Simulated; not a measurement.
Spectroscopic constants of SiH, multiplicity 4 (not the ground state: that is measured with 2S+1 = 2).

Seven points along R, fitted to fifth degree in 1/R; most abundant isotopes. Runs in def2 and cc sets follow the lowest solution found near the PBE0 minimum.

Run with an electronic-structure code. Each number belongs to the level named beside it.

```tsv
level	r_e (Å)	ω_e (cm⁻¹)	ω_e x_e (cm⁻¹)	B_e (cm⁻¹)	dipole (D)
PBE/def2-TZVPP	1.513	1977	56	7.57	0.06
PBE0/def2-TZVPP	1.500	2055	56	7.71	0.01
wB97X-V/def2-TZVPP	1.500	2053	58	7.70	0.02
CCSD/def2-TZVPP	1.493	2084	58	7.77	-
CCSD(T)/def2-TZVPP	1.497	2061	57	7.73	-
```

Frozen-core correlation.
